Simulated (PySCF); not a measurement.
Geometries of 5 isomers of C5H8, from PBE0-D3(BJ)/def2-SVP geometry optimisation, gas phase in PySCF. One conformer each, no zero-point energy, no frequencies.

**Question.** Which isomer lies lowest at this level?
A.
```xyz
13
angstrom
C      1.847   -0.408    0.528
C      1.193    0.363   -0.343
C     -0.254    0.686   -0.319
C     -1.234   -0.067    0.526
C     -1.251   -0.251   -0.960
H      1.346   -0.861    1.389
H      2.915   -0.612    0.413
H      1.752    0.805   -1.177
H     -0.470    1.750   -0.470
H     -2.045    0.499    0.992
H     -0.863   -0.895    1.136
H     -0.863   -1.193   -1.358
H     -2.072    0.183   -1.537
```
B.
```xyz
13
angstrom
C     -0.919    0.982   -0.179
C      0.380    1.295   -0.133
C      1.246    0.072   -0.015
C      0.238   -1.035    0.346
C     -1.138   -0.504   -0.098
H     -1.732    1.701   -0.305
H      0.782    2.308   -0.218
H      2.045    0.179    0.737
H      1.757   -0.128   -0.976
H      0.234   -1.177    1.438
H      0.489   -2.007   -0.103
H     -1.437   -0.900   -1.087
H     -1.946   -0.785    0.598
```
C.
```xyz
13
angstrom
C      0.963   -0.809    0.774
C      1.441    0.205   -0.250
C      0.000    0.000    0.000
C     -1.185    0.838    0.276
C     -1.219   -0.233   -0.800
H      1.067   -1.871    0.528
H      1.110   -0.573    1.832
H      1.867   -0.176   -1.184
H      1.909    1.122    0.121
H     -1.749    0.655    1.196
H     -1.170    1.884   -0.046
H     -1.807   -1.135   -0.603
H     -1.228    0.094   -1.844
```
D.
```xyz
13
angstrom
C      2.740   -0.074    0.311
C      1.536   -0.153   -0.196
C      0.329   -0.222   -0.700
C     -0.848    0.604   -0.257
C     -1.954   -0.241    0.366
H      3.492    0.600   -0.113
H      3.036   -0.682    1.173
H      0.146   -0.961   -1.493
H     -1.250    1.145   -1.131
H     -0.506    1.371    0.456
H     -2.816    0.381    0.650
H     -1.593   -0.758    1.268
H     -2.313   -1.010   -0.336
```
E.
```xyz
13
angstrom
C     -2.578    0.693    0.003
C     -1.511   -0.086   -0.227
C     -0.161    0.211    0.221
C      0.905   -0.570   -0.021
C      2.298   -0.288    0.423
H     -3.572    0.420   -0.358
H     -2.487    1.630    0.563
H     -1.641   -1.018   -0.791
H     -0.025    1.137    0.794
H      0.750   -1.492   -0.596
H      2.363    0.653    0.989
H      2.687   -1.099    1.061
H      2.983   -0.217   -0.439
```

**Answer.** B. That is cyclopentene, `C1=CCCC1`, 15.8 kcal/mol below the next.

| SMILES | atoms numbered as above | E (Eh) | relative (kcal/mol) | relative (kJ/mol) | dipole (D) |
| --- | --- | --- | --- | --- | --- |
| C1=CCCC1 | [CH:1]1=[CH:2][CH2:3][CH2:4][CH2:5]1 | -194.95705 | 0.0 | 0.0 | 0.19 |
| C=C/C=C/C | [CH2:1]=[CH:2]/[CH:3]=[CH:4]/[CH3:5] | -194.93189 | 15.8 | 66.1 | 0.67 |
| C=CC1CC1 | [CH2:1]=[CH:2][CH:3]1[CH2:4][CH2:5]1 | -194.91882 | 24.0 | 100.4 | 0.41 |
| C1CC12CC2 | [CH2:1]1[CH2:2][C:3]12[CH2:4][CH2:5]2 | -194.90918 | 30.0 | 125.7 | 0.00 |
| C=C=CCC | [CH2:1]=[C:2]=[CH:3][CH2:4][CH3:5] | -194.90826 | 30.6 | 128.1 | 0.44 |

As drawn, the highest has cumulated double bonds, which the lowest lacks.

Timing: 5 timed runs behind this (PBE0-D3(BJ)/def2-SVP geometry optimisation; inputs of 13 atoms) needed 13 to 67 s of wall time each (median 19 s), on one thread of Arm Neoverse V2 (where recorded). Some hosts were shared with other jobs, which can slow a run.
